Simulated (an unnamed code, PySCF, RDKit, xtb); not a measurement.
**Which structure has the formula [C3H6]+?**

Given the formula [C3H6]+ (charge +1, odd number of electrons) and nothing else, which arrangement of the atoms is the most stable in the gas at 298.15 K, and what are its properties?

Plan: many cheap relaxations first (GFN2-xTB), then density-functional screening, relaxation at B3LYP-D3(BJ)/6-311G**, vibrations and a final energy. The numbers are computed, not measured.

**1. Possible bonding patterns**

A program enumerates the bonding patterns with one Lewis structure each (two rings at most, one unusual centre or charged pair), with their diastereomers. O–O, O–halogen and N–halogen bonds and N–N–N chains are not drawn. That gives 2 candidates.

| label | SMILES | spin |
| --- | --- | --- |
| c270 | [CH2+][CH]C | doublet |
| c340 | [CH2]C[CH2+] | doublet |

Candidates are built by distance geometry, with a force field where one applies, in up to four conformers (letters a to d).

**2. Cheap relaxation of all starts**

All 2 starts are relaxed the same way. One of them, c270a (enumerated, embedded by distance geometry and MMFF94), in full:

The input, start.xyz:

```xyz
9
c270a
C     -1.035684     1.926395     0.856909
C      0.106170     1.045709     0.465323
C      1.215119     0.837995     1.376103
H     -1.843889     2.064525     0.142612
H     -1.023931     2.375153     1.827769
H      0.128240     0.640532    -0.548607
H      0.999084     1.077559     2.400960
H      2.057863     1.431092     1.097514
H      1.560740    -0.197636     1.302469
```

Command:

```sh
$ xtb start.xyz --gfn 2 --opt --chrg 1 --uhf 1
```

Standard output, shortened:

```text
* xtb version 6.7.1
[...]
          :  # basis functions                  18          :
[...]
          :  # electrons                        17          :
[...]
          :  Hamiltonian                  GFN2-xTB          :
[...]
          :  net charge                          1          :
          :  unpaired electrons                  1          :
[...]
   *** convergence criteria satisfied after 10 iterations ***
[...]
   *** GEOMETRY OPTIMIZATION CONVERGED AFTER 15 ITERATIONS ***
[...]
   *** convergence criteria satisfied after 3 iterations ***
[...]
         ::                     SUMMARY                     ::
         :::::::::::::::::::::::::::::::::::::::::::::::::::::
         :: total energy              -8.916729057657 Eh    ::
         :: gradient norm              0.000373714589 Eh/a0 ::
         :: HOMO-LUMO gap              4.171141110861 eV    ::
         ::.................................................::
         :: SCC energy                -9.081231895861 Eh    ::
         :: -> isotropic ES            0.108731733182 Eh    ::
         :: -> anisotropic ES         -0.019828264961 Eh    ::
         :: -> anisotropic XC          0.013045337277 Eh    ::
         :: -> dispersion             -0.002286529592 Eh    ::
         :: repulsion energy           0.164502838204 Eh    ::
         :: add. restraining           0.000000000000 Eh    ::
         :: total charge               1.000000000000 e     ::
         :::::::::::::::::::::::::::::::::::::::::::::::::::::
[...]
         9        1.0000           -0.6405299             -17.4297 (HOMO)
        10                         -0.4872433             -13.2586 (LUMO)
[...]
     #   Z          covCN         q      C6AA      α(0)
     1   6 C        2.834    -0.007    28.197     8.702
     2   6 C        2.884     0.062    26.609     8.457
     3   6 C        3.753    -0.124    22.932     6.829
     4   1 H        0.925     0.181     1.200     1.713
     5   1 H        0.925     0.182     1.194     1.709
     6   1 H        0.924     0.174     1.240     1.741
     7   1 H        0.925     0.140     1.464     1.892
     8   1 H        0.923     0.200     1.098     1.639
     9   1 H        0.923     0.192     1.138     1.668
[...]
     #   Z sym  total        # sym  WBO       # sym  WBO       # sym  WBO
 ---------------------------------------------------------------------------
     1   6 C    3.708 --     2 C    1.669     4 H    0.921     5 H    0.918
     2   6 C    3.894 --     1 C    1.669     3 C    1.199     6 H    0.886
     3   6 C    3.953 --     2 C    1.199     7 H    0.957     9 H    0.849
                             8 H    0.828
     4   1 H    0.967 --     1 C    0.921
     5   1 H    0.966 --     1 C    0.918
     6   1 H    0.967 --     2 C    0.886
     7   1 H    0.980 --     3 C    0.957
     8   1 H    0.956 --     3 C    0.828
     9   1 H    0.961 --     3 C    0.849
 ---------------------------------------------------------------------------
[...]
molecular dipole:
                 x           y           z       tot (Debye)
 q only:        0.404       2.376       1.717
   full:        0.382       2.373       1.651       7.411
molecular quadrupole (traceless):
[...]
          | TOTAL ENERGY               -8.916729057657 Eh   |
          | GRADIENT NORM               0.000373714589 Eh/α |
          | HOMO-LUMO GAP               4.171141110861 eV   |
           -------------------------------------------------
[...]
```

**3. The minima found**

2 of the 2 relaxations converged. 2 distinct structures remain:

| label | start | SMILES after | spin | energy (kcal/mol) |
| --- | --- | --- | --- | --- |
| c270a | drawn | [CH2+][CH]C | doublet | 0.0 |
| c340a | drawn | [CH2]C[CH2+] | doublet | 26.1 |

GFN2-xTB has no spin polarisation, so it can't rank spin states and is rough for open shells.

**4. Screening with a density functional**

A choice of the minima (the low ones first, few conformers of a pattern, up to a cap) and the lowest that fell apart get a single point at r2SCAN-D4/def2-SVP on the tight-binding geometry, and one at HF/STO-3G for comparison. The first, c270a:

The input, input.yaml:

```yaml
basis:
  gaussian: {orbitals: def2-SVP}
crystal:
  periodic: [false, false, false]
  atoms:
    - symbol: C
      position_ang: [-1.011763, 1.870625, 0.839303]
    - symbol: C
      position_ang: [0.117556, 1.198928, 0.514404]
    - symbol: C
      position_ang: [1.203377, 0.817097, 1.394870]
    - symbol: H
      position_ang: [-1.923828, 1.784952, 0.258359]
    - symbol: H
      position_ang: [-1.063111, 2.553847, 1.681977]
    - symbol: H
      position_ang: [0.241414, 0.902168, -0.531564]
    - symbol: H
      position_ang: [1.019963, 1.056572, 2.440369]
    - symbol: H
      position_ang: [2.132076, 1.270399, 1.011877]
    - symbol: H
      position_ang: [1.448029, -0.253263, 1.311458]
total_charge: 1
magnetization: {spin_polarized: true, initial_magnetization: 1}
hamiltonian: {xc: {name: r2SCAN}, dispersion: d4}
scf: {lower_state_search: off}
```

Command:

```sh
$ dft run input.yaml --threads 2 --pin off --max-ram 4350MiB --events-out events.jsonl --progress --plain --runs-dir runs
```

Standard output, shortened:

```text
Warning: RAYON_NUM_THREADS=2 ignored (pool sized by the plan → 2); use --threads N
Functional definition: r2SCAN
  name "r2SCAN"
[...]
822 factors; their error is unknown
[...]
mean field -3194.29279315 eV, -117.3880949789 hartree, gradient 4.0e-6 eV, S^2 0.755552; 0 other end points of the search recorded, 0 dependent functions left out
reference -3194.29280182 eV, -117.3880952974 hartree; 12, 11 occupied and 60, 61 virtual orbitals, 822 factors
Total energy: -3194.31417474 eV, -117.3888807379 hartree
Checks for a lower state left out: stability, starts, cluster_reference, orbital_swaps, neighbouring_geometries, increment
```

Wall time 2.6 s (2 threads of Intel Xeon at 2.50GHz (Skylake/Cascade Lake), shared host).

Relative energies in kcal/mol, each column from its lowest structure that stays in one piece:

| label | SMILES | spin | GFN2-xTB | HF/STO-3G | r2SCAN-D4/def2-SVP |
| --- | --- | --- | --- | --- | --- |
| c270a | [CH2+][CH]C | doublet | 0.0 | 0.0 | 0.0 |
| c340a | [CH2]C[CH2+] | doublet | 26.1 | 37.2 | 21.8 |

**5. Refinement at B3LYP-D3(BJ)/6-311G****

2 candidates are relaxed at B3LYP-D3(BJ)/6-311G** (chosen among the lowest in one piece). The first, c270a:

The input, input.yaml:

```yaml
basis:
  gaussian:
    orbitals: 6-311G_st__st_.json
crystal:
  periodic: [false, false, false]
  atoms:
    - {symbol: C, position_ang: [-1.011763, 1.870625, 0.839303]}
    - {symbol: C, position_ang: [0.117556, 1.198928, 0.514404]}
    - {symbol: C, position_ang: [1.203377, 0.817097, 1.394870]}
    - {symbol: H, position_ang: [-1.923828, 1.784952, 0.258359]}
    - {symbol: H, position_ang: [-1.063111, 2.553847, 1.681977]}
    - {symbol: H, position_ang: [0.241414, 0.902168, -0.531564]}
    - {symbol: H, position_ang: [1.019963, 1.056572, 2.440369]}
    - {symbol: H, position_ang: [2.132076, 1.270399, 1.011877]}
    - {symbol: H, position_ang: [1.448029, -0.253263, 1.311458]}
total_charge: 1
magnetization:
  spin_polarized: true
  initial_magnetization: 1
hamiltonian:
  xc: {name: B3LYP}
  dispersion: d3bj
relax:
  f_tol: 0.003
```

The basis set 6-311G** is read from a file made from the Basis Set Exchange's data (not shown).

Command:

```sh
$ dft run input.yaml --threads 2 --pin off --max-ram 4350MiB --events-out events.jsonl --progress --plain --runs-dir runs
```

Standard output, shortened:

```text
Warning: RAYON_NUM_THREADS=2 ignored (pool sized by the plan → 2); use --threads N
[...]
Functional definition: B3LYP
  name "B3LYP"
[...]
702 factors; their error is unknown
[...]
mean field -3199.82225516 eV, -117.5912989598 hartree, gradient 6.8e-6 eV, S^2 0.753176; 0 other end points of the search recorded, 0 dependent functions left out
[...]
reference -3199.82246254 eV, -117.5913065807 hartree; 12, 11 occupied and 78, 79 virtual orbitals, 702 factors
relax step   1: F+E_penalty+E_count = -3200.04055583 eV  Δ(F+E_penalty+E_count) = +0.000e0 eV  max|allowed force component| = 1.755e0 eV/Å  Δτ_max = 0.0000 Å  (32 SCF iters, accepted)
[...]
relax step   5: F+E_penalty+E_count = -3200.13349076 eV  Δ(F+E_penalty+E_count) = -1.270e-2 eV  max|allowed force component| = 1.444e-1 eV/Å  Δτ_max = 0.0684 Å  (33 SCF iters, accepted)
[...]
reference -3199.91646960 eV, -117.5947612766 hartree; 12, 11 occupied and 78, 79 virtual orbitals, 702 factors
Total energy: -3200.13440903 eV, -117.6027704029 hartree
Atom 0 at    -1.039838     1.866629     0.848587 Å, force     0.000447    -0.000420    -0.000027 eV/Å
Atom 1 at     0.125716     1.149949     0.489604 Å, force    -0.001975     0.002144    -0.000480 eV/Å
Atom 2 at     1.215023     0.860442     1.394295 Å, force     0.002140    -0.000919     0.000387 eV/Å
Atom 3 at    -1.827538     2.045806     0.123637 Å, force     0.001210    -0.000002     0.001939 eV/Å
Atom 4 at    -1.166542     2.250156     1.857045 Å, force    -0.000235    -0.000766    -0.002365 eV/Å
Atom 5 at     0.202028     0.795947    -0.537457 Å, force    -0.000180    -0.000477     0.000170 eV/Å
Atom 6 at     1.091670     1.232681     2.408663 Å, force     0.000134    -0.000299    -0.000560 eV/Å
Atom 7 at     2.158792     1.231094     0.946320 Å, force    -0.001248    -0.000263     0.000729 eV/Å
Atom 8 at     1.404402    -0.231378     1.390359 Å, force    -0.000293     0.001002     0.000207 eV/Å
Dipole moment:    -0.143443     0.042466    -0.107832 e Å
```

Wall time 61 s (2 threads of Intel Xeon at 2.50GHz (Skylake/Cascade Lake), shared host).

Energy change by step (eV): 0.0000, -0.0621, -0.0709, -0.0802, -0.0929, -0.0933, -0.0935, -0.0936, -0.0936, -0.0936, -0.0936, -0.0936, -0.0936, -0.0936, -0.0936, -0.0936, -0.0936.

After the run. Bond lengths: C1–C2 1.415 Å, C2–C3 1.445 Å, C1–H4 1.085 Å, C1–H5 1.086 Å, C2–H6 1.089 Å, C3–H7 1.088 Å, C3–H8 1.108 Å, C3–H9 1.108 Å. Some angles: C1–C2–C3 124.3°, C1–C2–H6 117.5°, C3–C2–H6 118.2°, C2–C1–H4 120.8°, C2–C1–H5 120.7°, C2–C3–H7 115.5°, C2–C3–H8 108.8°, C2–C3–H9 108.9°, H4–C1–H5 118.5°, H7–C3–H8 111.0°.

**6. Ranking at B3LYP-D3(BJ)/6-311G****

| label | spin | r2SCAN-D4/def2-SVP (kcal/mol) | B3LYP-D3(BJ)/6-311G**, relaxed (kcal/mol) | time | note |
| --- | --- | --- | --- | --- | --- |
| c270a | doublet | 0.0 | 0.0 | 61 s |  |
| c340a | doublet | 21.8 | 0.0 | 2.5 min | same minimum as c270a |

c270a: Bond lengths: C1–C2 1.415 Å, C2–C3 1.445 Å, C1–H4 1.085 Å, C1–H5 1.086 Å, C2–H6 1.089 Å, C3–H7 1.088 Å, C3–H8 1.108 Å, C3–H9 1.108 Å. Some angles: C1–C2–C3 124.3°, C1–C2–H6 117.5°, C3–C2–H6 118.2°, C2–C1–H4 120.8°, C2–C1–H5 120.7°, C2–C3–H7 115.5°, C2–C3–H8 108.8°, C2–C3–H9 108.9°, H4–C1–H5 118.5°, H7–C3–H8 111.0°.

c340a: Bond lengths: C1–C2 1.445 Å, C2–C3 1.415 Å, C1–H4 1.108 Å, C1–H5 1.088 Å, C2–H6 1.089 Å, C1–H7 1.109 Å, C3–H8 1.086 Å, C3–H9 1.085 Å. Some angles: C1–C2–C3 124.3°, C1–C2–H6 118.2°, C3–C2–H6 117.5°, C2–C1–H4 109.0°, C2–C1–H5 115.5°, C2–C1–H7 108.7°, C2–C3–H8 120.7°, C2–C3–H9 120.8°, H4–C1–H5 111.1°, H4–C1–H7 100.5°.

**7. Harmonic analysis of the finalists**

The lowest few in one piece go on as finalists. Harmonic vibrations at B3LYP-D3(BJ)/6-311G** test each finalist and give the zero-point energy and the thermal terms. The first, c270a:

The input, input.yaml:

```yaml
crystal:
  periodic: [false, false, false]
  atoms:
    - {symbol: C, position_ang: [-1.039838, 1.866629, 0.848587]}
    - {symbol: C, position_ang: [0.125716, 1.149949, 0.489604]}
    - {symbol: C, position_ang: [1.215023, 0.860442, 1.394295]}
    - {symbol: H, position_ang: [-1.827538, 2.045806, 0.123637]}
    - {symbol: H, position_ang: [-1.166542, 2.250156, 1.857045]}
    - {symbol: H, position_ang: [0.202028, 0.795947, -0.537457]}
    - {symbol: H, position_ang: [1.091670, 1.232681, 2.408663]}
    - {symbol: H, position_ang: [2.158792, 1.231094, 0.946320]}
    - {symbol: H, position_ang: [1.404402, -0.231378, 1.390359]}
basis:
  gaussian:
    orbitals: 6-311G_st__st_.json
total_charge: 1
magnetization:
  spin_polarized: true
  initial_magnetization: 1
hamiltonian:
  xc: {name: B3LYP}
  dispersion: d3bj
scf:
  lower_state_search: off
phonons: {}
```

The basis set 6-311G** is read from a file made from the Basis Set Exchange's data (not shown).

Command:

```sh
$ dft run input.yaml --threads 2 --pin off --max-ram 4350MiB --events-out events.jsonl --progress --plain --runs-dir runs
```

Standard output, shortened:

```text
Warning: RAYON_NUM_THREADS=2 ignored (pool sized by the plan → 2); use --threads N
Functional definition: B3LYP
  name "B3LYP"
[...]
702 factors; their error is unknown
[...]
mean field -3199.91626367 eV, -117.5947537086 hartree, gradient 7.0e-6 eV, S^2 0.751989; 0 other end points of the search recorded, 0 dependent functions left out
[...]
reference -3199.91647150 eV, -117.5947613463 hartree; 12, 11 occupied and 78, 79 virtual orbitals, 702 factors
[...]
702 factors; their error is unknown
mean field -3199.91605593 eV, -117.5947460742 hartree, gradient 1.4e-6 eV, S^2 0.751993; 0 other end points of the search recorded, 0 dependent functions left out
[...]
reference -3199.91626378 eV, -117.5947537129 hartree; 12, 11 occupied and 78, 79 virtual orbitals, 702 factors
[...]
702 factors; their error is unknown
[...]
Atom 2 at     1.215023     0.860442     1.394295 Å, force     0.002157    -0.000869     0.000417 eV/Å
Atom 3 at    -1.827538     2.045806     0.123637 Å, force     0.001218    -0.000003     0.001942 eV/Å
Atom 4 at    -1.166542     2.250156     1.857045 Å, force    -0.000237    -0.000790    -0.002370 eV/Å
Atom 5 at     0.202028     0.795947    -0.537457 Å, force    -0.000186    -0.000508     0.000152 eV/Å
Atom 6 at     1.091670     1.232681     2.408663 Å, force     0.000125    -0.000334    -0.000573 eV/Å
Atom 7 at     2.158792     1.231094     0.946320 Å, force    -0.001251    -0.000258     0.000714 eV/Å
Atom 8 at     1.404402    -0.231378     1.390359 Å, force    -0.000293     0.000992     0.000212 eV/Å
Dipole moment:    -0.143444     0.042466    -0.107832 e Å
Vibrations: 48.26 154.43 420.43 743.74 898.19 902.34 960.91 1058.48 1219.04 1278.59 1284.13 1378.46 1418.54 1494.05 1568.23 2920.34 2925.33 3134.90 3149.32 3164.43 3250.05 cm⁻¹, zero-point energy 2.068811 eV
Checks for a lower state left out: stability, starts, cluster_reference, orbital_swaps, neighbouring_geometries, increment
```

Run time: 2 min. Hardware: 2 threads of Intel Xeon at 2.50GHz (Skylake/Cascade Lake), shared host.

**8. Zero-point energy and free-energy terms**

At 298.15 K and 1 atm, ideal gas, rigid rotor and harmonic oscillator:

| label | SMILES | spin | point group | lowest mode (cm⁻¹) | zero-point (kcal/mol) | G − E (kcal/mol) |
| --- | --- | --- | --- | --- | --- | --- |
| c270a | [CH2+][CH]C | doublet | Cs | 48 | 47.7 | 30.6 |

**9. Last filter: a higher level**

Single points at CCSD(T)/def2-SVP + MP2/def2-TZVPP - MP2/def2-SVP on the refined geometries decide the order.

c270a, CCSD(T)/def2-SVP:

input.yaml: that of step 7 with these lines changed.

```diff
@@ -13,13 +13,6 @@
 basis:
-  gaussian:
-    orbitals: 6-311G_st__st_.json
+  gaussian: {orbitals: def2-SVP}
 total_charge: 1
-magnetization:
-  spin_polarized: true
-  initial_magnetization: 1
-hamiltonian:
-  xc: {name: B3LYP}
-  dispersion: d3bj
-scf:
-  lower_state_search: off
-phonons: {}
+magnetization: {spin_polarized: true, initial_magnetization: 1}
+correlation: {method: ccsd_t, frozen_orbitals: {H: 0, C: 1}}
+scf: {omitted_lower_state_checks: [cluster_reference]}
```

Command:

```sh
$ dft run input.yaml --threads 2 --pin off --max-ram 4350MiB --events-out events.jsonl --progress --plain --runs-dir runs
```

Standard output, shortened:

```text
Warning: RAYON_NUM_THREADS=2 ignored (pool sized by the plan → 2); use --threads N
Functional definition: HF
  name "HF"
[...]
749 factors; integrals over basis functions are off by at most 1.4e-3 eV
[...]
mean field -3175.18984906 eV, -116.6860747320 hartree, gradient 1.7e-6 eV, S^2 0.754888; 0 other end points of the search recorded, 0 dependent functions left out
3 core orbitals not correlated: weight in the atoms' cores, before any rotation towards them, 1.000 or more for the frozen orbitals, at most 0.000 for the correlated occupied ones
reference -3175.18984906 eV, -116.6860747320 hartree; 9, 8 occupied and 60, 61 virtual orbitals, 749 factors
second order -10.01926828 eV of doubles, -0.00000000 eV of singles
cycle   1  -10.91285775 eV  change   -8.9e-1 eV  update   7.2e-2
[...]
cycle  10  -11.28279993 eV  change   -1.2e-7 eV  update   1.7e-5
perturbative correction -0.31865629 eV, -0.0117104027 hartree
Total energy: -3186.79130528 eV, -117.1124203843 hartree
Checks for a lower state left out: cluster_reference
```

Run time: 15 s. Hardware: 2 threads of Intel Xeon at 2.50GHz (Skylake/Cascade Lake), shared host.

**10. c270a at MP2/def2-TZVPP**

The input, input.yaml:

```yaml
crystal:
  periodic: [false, false, false]
  atoms:
    - symbol: C
      position_ang: [-1.039838, 1.866629, 0.848587]
    - symbol: C
      position_ang: [0.125716, 1.149949, 0.489604]
    - symbol: C
      position_ang: [1.215023, 0.860442, 1.394295]
    - symbol: H
      position_ang: [-1.827538, 2.045806, 0.123637]
    - symbol: H
      position_ang: [-1.166542, 2.250156, 1.857045]
    - symbol: H
      position_ang: [0.202028, 0.795947, -0.537457]
    - symbol: H
      position_ang: [1.091670, 1.232681, 2.408663]
    - symbol: H
      position_ang: [2.158792, 1.231094, 0.946320]
    - symbol: H
      position_ang: [1.404402, -0.231378, 1.390359]
basis:
  gaussian:
    orbitals: def2-TZVPP
total_charge: 1
magnetization:
  spin_polarized: true
  initial_magnetization: 1
correlation:
  method: mp2
  frozen_orbitals: {H: 0, C: 1}
```

Command:

```sh
$ dft run input.yaml --threads 2 --pin off --max-ram 4350MiB --events-out events.jsonl --progress --plain --runs-dir runs
```

Standard output:

```text
Warning: RAYON_NUM_THREADS=2 ignored (pool sized by the plan → 2); use --threads N
Functional definition: HF
  name "HF"
  exchange = exact_x
  correlation = 0
1023 factors; integrals over basis functions are off by at most 1.1e-3 eV
mean field evaluation 1: about -3175.0979 eV, gradient 2.6e1 eV
mean field evaluation 2: about -3175.1018 eV, gradient 2.6e1 eV
mean field evaluation 4: about -3178.6927 eV, gradient 2.4e0 eV
mean field evaluation 8: about -3178.7854 eV, gradient 1.8e-1 eV
mean field -3178.78635629 eV, -116.8182439350 hartree, gradient 3.2e-6 eV, S^2 0.756010; 0 other end points of the search recorded, 0 dependent functions left out
3 core orbitals not correlated: weight in the atoms' cores, before any rotation towards them, 1.000 or more for the frozen orbitals, at most 0.000 for the correlated occupied ones
reference -3178.78635629 eV, -116.8182439350 hartree; 9, 8 occupied and 165, 166 virtual orbitals, 1023 factors
second order -12.21044561 eV of doubles, -0.00000000 eV of singles
Total energy: -3190.99680190 eV, -117.2669695346 hartree
```

It took 7.5 s on 2 threads of Intel Xeon at 2.50GHz (Skylake/Cascade Lake), shared host.

**11. Putting it together**

Energies in kcal/mol from c270a; G adds the thermal terms to the CCSD(T)/def2-SVP + MP2/def2-TZVPP - MP2/def2-SVP energy. The columns left of the relaxed level are at the tight-binding geometries.

| label | SMILES | spin | GFN2-xTB | HF/STO-3G | r2SCAN-D4/def2-SVP | B3LYP-D3(BJ)/6-311G** | HF/def2-SVP | MP2/def2-SVP | CCSD(T)/def2-SVP + MP2/def2-TZVPP - MP2/def2-SVP | G | share at equilibrium | T1 |
| --- | --- | --- | --- | --- | --- | --- | --- | --- | --- | --- | --- | --- |
| c270a | [CH2+][CH]C | doublet | 0.0 | 0.0 | 0.0 | 0.0 | 0.0 | 0.0 | 0.0 | 0.0 | 100.0 % | 0.016 |

Lowest found: c270a, `[CH2+][CH]C`, a doublet of point group Cs. Bond lengths: C1–C2 1.415 Å, C2–C3 1.445 Å, C1–H4 1.085 Å, C1–H5 1.086 Å, C2–H6 1.089 Å, C3–H7 1.088 Å, C3–H8 1.108 Å, C3–H9 1.108 Å. Some angles: C1–C2–C3 124.3°, C1–C2–H6 117.5°, C3–C2–H6 118.2°, C2–C1–H4 120.8°, C2–C1–H5 120.7°, C2–C3–H7 115.5°, C2–C3–H8 108.8°, C2–C3–H9 108.9°, H4–C1–H5 118.5°, H7–C3–H8 111.0°.

```xyz
9

C    -1.0398    1.8666    0.8486
C     0.1257    1.1499    0.4896
C     1.2150    0.8604    1.3943
H    -1.8275    2.0458    0.1236
H    -1.1665    2.2502    1.8570
H     0.2020    0.7959   -0.5375
H     1.0917    1.2327    2.4087
H     2.1588    1.2311    0.9463
H     1.4044   -0.2314    1.3904
```

(Continued in part 2 of 2.)
